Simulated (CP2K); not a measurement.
**B2H4S (SMILES BSB) at GFN1-xTB**

What is the vertical electron affinity of B2H4S at GFN1-xTB? 

The results are computed with CP2K 2026.2.

1 further run of the same task is left out (it didn't finish).

## (1) Starting point

B2H4S has 7 atoms, charge 0, and is taken as a singlet. SMILES: `BSB`. The coordinates come from a GFN2-xTB relaxation.

Bond lengths: B1–S2 1.776 Å, S2–B3 1.776 Å, B1–H4 1.167 Å, B1–H5 1.166 Å, B3–H6 1.166 Å, B3–H7 1.167 Å. Angles: B1–S2–B3 105.5°, S2–B1–H4 120.6°, S2–B1–H5 117.2°, S2–B3–H6 117.2°, S2–B3–H7 120.6°, H4–B1–H5 122.2°, H6–B3–H7 122.2°.

## (2) Energy and forces at GFN1-xTB

The input, calc.inp:

```
&global
    project_name calc
    run_type ENERGY_FORCE
    print_level MEDIUM
&end global

&force_eval
    method Quickstep
    &dft
        &qs
            method XTB
            eps_default 1.0E-10
            &xtb
                gfn_type TBLITE
                &tblite
                    method GFN1
                &end tblite
                check_atomic_charges F
            &end xtb
        &end qs
        &poisson
            periodic NONE
            poisson_solver ANALYTIC
        &end poisson
        &scf
            scf_guess ATOMIC
            eps_scf 1.0E-07
            max_scf 150
            added_mos 2
            &diagonalization
                algorithm STANDARD
            &end diagonalization
            &mixing
                method DIRECT_P_MIXING
                alpha 0.4
            &end mixing
            &smear ON
                method FERMI_DIRAC
                electronic_temperature [K] 300
            &end smear
        &end scf
        # extra output
        &print
            &moments
                periodic F
                reference COM
                max_moment 1
            &end moments
            &mo ON
                energies T
                occupation_numbers T
                ndigits 6
                &each
                    qs_scf 0
                &end each
                add_last NUMERIC
            &end mo
            &hirshfeld OFF
            &end hirshfeld
        &end print
    &end dft
    &subsys
        &cell
            abc 14.5 11.1 12.8
            periodic NONE
        &end cell
        &coord
            B      6.148400     5.506875     5.872025
            S      7.029440     6.120055     7.287105
            B      8.737240     5.737095     6.985055
            H      6.717830     4.979945     5.000775
            H      4.992170     5.656915     5.857485
            H      9.507830     6.057605     7.799225
            H      9.058680     5.188925     6.006785
        &end coord
    &end subsys
    &print
        &forces ON
        &end forces
    &end print
&end force_eval
```

Command:

```
$ OMP_NUM_THREADS=1 cp2k.psmp -i calc.inp > calc.out 2>&1
```

The program printed, cut to the lines that bear on the results:

```text
CP2K| version string:                                       CP2K version 2026.2
[...]
 GLOBAL| Method name                                                        CP2K
[...]
 GLOBAL| Run type                                                   ENERGY_FORCE
[...]
                             - Atoms:                                          7
[...]
                             - Spherical basis functions:                     25
[...]
 Number of electrons:                                                         16
[...]
  *** SCF run converged in     9 steps ***
[...]
  Fermi energy:                                                -0.32495576163202
[...]
 TB_DIPOLE| Moment [Debye]          0.08809202      -0.10786183      -0.18307423
 TB_DIPOLE| Derivative [a.u.]       0.00000000       0.00000000       0.00000000
[...]
 ENERGY| Total FORCE_EVAL ( QS ) energy [hartree]             -8.629328368059275
 FORCES| Atomic forces [hartree/bohr]
 FORCES|   Atom     x               y               z               |f|
 FORCES|      1  4.67859853E-03  2.39953794E-03  5.69116793E-03   7.74831975E-03
 FORCES|      2 -2.61751835E-03  3.11327490E-03  5.39855303E-03   6.75930897E-03
 FORCES|      3 -7.62777529E-03  1.28812661E-03  4.02670584E-04   7.74624874E-03
 FORCES|      4  1.96240917E-03 -4.52907911E-03 -8.19611182E-03   9.56764633E-03
 FORCES|      5 -7.37679096E-03  3.97930927E-04 -1.06842210E-03   7.46437671E-03
 FORCES|      6  5.72411884E-03  1.58145780E-03  4.58685819E-03   7.50371997E-03
 FORCES|      7  5.25695806E-03 -4.25124908E-03 -6.81471582E-03   9.59943115E-03
 FORCES| Sum     6.33174069E-17  4.85722573E-17  1.81278603E-16
 FORCES| Total atomic force                                       1.98066378E-16
[...]
```

Run time: 0.29 s. Hardware: 1 thread of Arm Neoverse V1, shared host.

## (3) The doublet anion, same level

The input, qs.inp:

```
&GLOBAL
  PROJECT qs
  RUN_TYPE ENERGY_FORCE
  PRINT_LEVEL MEDIUM
&END GLOBAL

&FORCE_EVAL
  METHOD QUICKSTEP
  &DFT
    CHARGE -1
    MULTIPLICITY 2
    UNRESTRICTED_KOHN_SHAM T
    ! Quickstep
    &QS
      METHOD XTB
      EPS_DEFAULT 1.0E-10
      &XTB
        GFN_TYPE TBLITE
        &TBLITE
          METHOD GFN1
        &END TBLITE
        CHECK_ATOMIC_CHARGES F
      &END XTB
    &END QS
    ! no periodic images
    &POISSON
      PERIODIC NONE
      POISSON_SOLVER ANALYTIC
    &END POISSON
    ! self-consistent field
    &SCF
      SCF_GUESS ATOMIC
      EPS_SCF 1.0E-07
      MAX_SCF 150
      ADDED_MOS 4
      &DIAGONALIZATION
        ALGORITHM STANDARD
      &END DIAGONALIZATION
      &MIXING
        METHOD DIRECT_P_MIXING
        ALPHA 0.4
      &END MIXING
    &END SCF
    &PRINT
      &MOMENTS
        PERIODIC F
        REFERENCE COM
        MAX_MOMENT 1
      &END MOMENTS
      &MO ON
        ENERGIES T
        OCCUPATION_NUMBERS T
        NDIGITS 6
        &EACH
          QS_SCF 0
        &END EACH
        ADD_LAST NUMERIC
      &END MO
      &HIRSHFELD OFF
      &END HIRSHFELD
    &END PRINT
  &END DFT
  ! atoms, cell and kinds
  &SUBSYS
    &CELL
      ABC 14.5 11.1 12.8
      PERIODIC NONE
    &END CELL
    &COORD
      B      6.148400     5.506875     5.872025
      S      7.029440     6.120055     7.287105
      B      8.737240     5.737095     6.985055
      H      6.717830     4.979945     5.000775
      H      4.992170     5.656915     5.857485
      H      9.507830     6.057605     7.799225
      H      9.058680     5.188925     6.006785
    &END COORD
  &END SUBSYS
  ! extra output
  &PRINT
    &FORCES ON
    &END FORCES
  &END PRINT
&END FORCE_EVAL
```

Command:

```
$ OMP_NUM_THREADS=1 cp2k.psmp -i qs.inp > qs.out 2>&1
```

The program printed, cut to the lines that bear on the results:

```text
CP2K| version string:                                       CP2K version 2026.2
[...]
 GLOBAL| Method name                                                        CP2K
[...]
 GLOBAL| Run type                                                   ENERGY_FORCE
[...]
                             - Atoms:                                          7
[...]
                             - Spherical basis functions:                     25
[...]
 Number of electrons:                                                          9
[...]
  *** SCF run converged in    12 steps ***
[...]
  Fermi energy:                                                -0.03961842812172
[...]
 TB_DIPOLE| Moment [Debye]         -0.91697207       1.10224067       1.90568507
 TB_DIPOLE| Derivative [a.u.]       0.00000000       0.00000000       0.00000000
[...]
 ENERGY| Total FORCE_EVAL ( QS ) energy [hartree]             -8.799082790291342
 FORCES| Atomic forces [hartree/bohr]
 FORCES|   Atom     x               y               z               |f|
 FORCES|      1  1.45989204E-03  3.64347201E-03  7.46556759E-03   8.43450488E-03
 FORCES|      2 -2.55263615E-03  3.10825118E-03  5.25790217E-03   6.61987250E-03
 FORCES|      3 -6.91687446E-03  2.90265542E-03  3.85877164E-03   8.43556041E-03
 FORCES|      4  2.62664388E-03 -7.29258364E-03 -1.34411609E-02   1.55159866E-02
 FORCES|      5 -1.51774768E-02  9.98521607E-04 -1.96521640E-03   1.53367182E-02
 FORCES|      6  1.15596196E-02  3.38215525E-03  9.55912767E-03   1.53766284E-02
 FORCES|      7  9.00083193E-03 -6.74247182E-03 -1.07349917E-02   1.55472168E-02
 FORCES| Sum    -3.46944695E-17 -4.16333634E-17  1.52655666E-16
 FORCES| Total atomic force                                       1.61990109E-16
[...]
```

It took 0.29 s on 1 thread of Arm Neoverse V1, shared host.

## (4) What came out

At GFN1-xTB:

| quantity | value |
| --- | --- |
| singlet B2H4S: total energy | -8.62933 Eh |
| singlet B2H4S: dipole moment (from atomic charges alone) | 0.23 D |
| singlet B2H4S: HOMO energy | -11.86 eV |
| singlet B2H4S: LUMO energy | -7.95 eV |
| singlet B2H4S: HOMO–LUMO gap | 3.92 eV |
| singlet B2H4S: largest force on an atom | 0.494 eV/Å |
| doublet anion: total energy | -8.79908 Eh |
| doublet anion: HOMO energy (highest over α and β) | -1.39 eV |
| doublet anion: LUMO energy (lowest over α and β) | -0.77 eV |
| doublet anion: largest force on an atom | 0.799 eV/Å |
| vertical electron affinity (to the doublet anion) | 4.619 eV |

**Reading.** At fixed nuclei the extra electron is bound by 4.62 eV (107 kcal/mol). The largest force (singlet B2H4S) is 0.49 eV/Å: the shape isn't a stationary point for this species at this level. A minimal valence basis can't be trusted even for the sign of an electron affinity. No empirical shift is applied, and without it xTB methods put this difference several eV too high. The dipole (singlet B2H4S) comes from point charges on the atoms alone, without atomic dipoles, so it is partial.
